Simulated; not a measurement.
**AlBCl (quartet): inputs that go wrong at a displaced geometry (v1)**

2 inputs are run for AlBCl (quartet) as typed; the log has to tell whether the result can be used and what must change.

Method: the settings change from run to run; program: unnamed code, Gaussian basis.

28 further runs of the same task are left out: 7 for a known fault of the program, 6 that didn't finish, 15 set aside as unsound or not needed.

### 1 What is computed

The geometry is a PBE0/def2-TZVP stationary point (not a proven minimum) with its atoms shifted at random (size 0.040 Å).

3 atoms, charge 0, spin multiplicity 4.

Atoms are counted from 1 here; the program's logs count them from 0.

Bond lengths: Al1–B2 1.941 Å, B2–Cl3 1.744 Å. Angles: Al1–B2–Cl3 177.1°.

Coordinates:

```xyz
3

Al   -0.01543   -0.00901    1.87504
B    -0.01627   -0.02515   -0.06611
Cl    0.03170    0.03416   -1.80893
```

### 2 Attempt 1

Contents of in.yaml:

```yaml
crystal:
  periodic: [false, false, false]
  atoms:
    - {symbol: Al, position_ang: [-0.015433, -0.009008, 1.875040]}
    - {symbol: B, position_ang: [-0.016266, -0.025151, -0.066113]}
    - {symbol: Cl, position_ang: [0.031698, 0.034159, -1.808927]}
basis:
  gaussian: {orbitals: cc-pVDZ, fitting: {mean_field: def2-universal-jkfit}}
magnetization: {spin_polarized: false, initial_magnetization: 3}
correlation: {method: dmrg, electrons: valence, diis_vectors: 1}
accuracy: high
scf: {lower_state_search: full}
output: {forces: true}
```

Started as:

```
dft run in.yaml --threads 1 --pin off --events-out ev --progress --plain --max-ram 2393MiB
```

What it wrote:

```text
Error: YAML parse error: error: line 10 column 23: unknown variant `dmrg`, expected one of mp2, rpa, ccsd, ccsd_t, bccd, bccd_t, ccsdt, ccsdt_q, ccsdt_q_b, ccsdtq, fci, sc_nevpt2, fic_nevpt4_sd, fic_mrcisd_q, fic_mrcisd_q_relaxed
  --> <input>:10:23
   |
 8 |   gaussian: {orbitals: cc-pVDZ, fitting: {mean_field: def2-universal-jkfit}}
 9 | magnetization: {spin_polarized: false, initial_magnetization: 3}
10 | correlation: {method: dmrg, electrons: valence, diis_vectors: 1}
   |                       ^ unknown variant `dmrg`, expected one of mp2, rpa, ccsd, ccsd_t, bccd, bccd_t, ccsdt, ccsdt_q, ccsdt_q_b, ccsdtq, fci, sc_nevpt2, fic_nevpt4_sd, fic_mrcisd_q, fic_mrcisd_q_relaxed
11 | accuracy: high
12 | scf: {lower_state_search: full}
   |
```

It took 0.06 s on 1 thread of AMD EPYC, shared host.

Diagnosis: The run was refused. The method's name isn't one that the program knows. Cure: name one from the list in the message.

### 3 Attempt 2

Contents of in.yaml:

```yaml
crystal:
  periodic: [false, false, false]
  atoms:
    - {symbol: Al, position_ang: [-0.015433, -0.009008, 1.875040]}
    - {symbol: B, position_ang: [-0.016266, -0.025151, -0.066113]}
    - {symbol: Cl, position_ang: [0.031698, 0.034159, -1.808927]}
basis:
  gaussian: {orbitals: cc-pVDZ}
magnetization: {spin_polarized: false, initial_magnetization: 3}
correlation: {method: fic_mrcisd_q, electrons: outside_noble_gas, diis_vectors: 4}
accuracy: high
```

Same command.

What it wrote:

```text
Error: "diis_vectors" apply only to coupled cluster; leave them out
```

Wall time 0.06 s (1 thread of AMD EPYC, shared host).

Diagnosis: The run was refused. It says: «"diis_vectors" apply only to coupled cluster».

### 4 Summary

| attempt | level | ended | cause | time |
| --- | --- | --- | --- | --- |
| 1 | 'dmrg'/cc-pVDZ | refused | the method's name isn't one that the program knows | 0.06 s |
| 2 | 'fic_mrcisd_q'/cc-pVDZ | refused | "diis_vectors" apply only to coupled cluster | 0.06 s |

2 refused.
